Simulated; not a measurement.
## How the work function of the (110) face of fcc Pb moves with the method

No measured value is used here.

```tsv
level (code)	value (eV)
LDA	3.97
PBE	…
PBEsol	3.76
r²SCAN	3.77
```

What belongs in the gaps?


- PBE, value (eV): 3.69

Density-functional levels without +SOC have no spin–orbit coupling. Computed faces are unreconstructed. Each level is taken at its own relaxed cell. The program's density-functional and Hartree–Fock values are scalar-relativistic unless marked +SOC, with PAW data made under PBE.
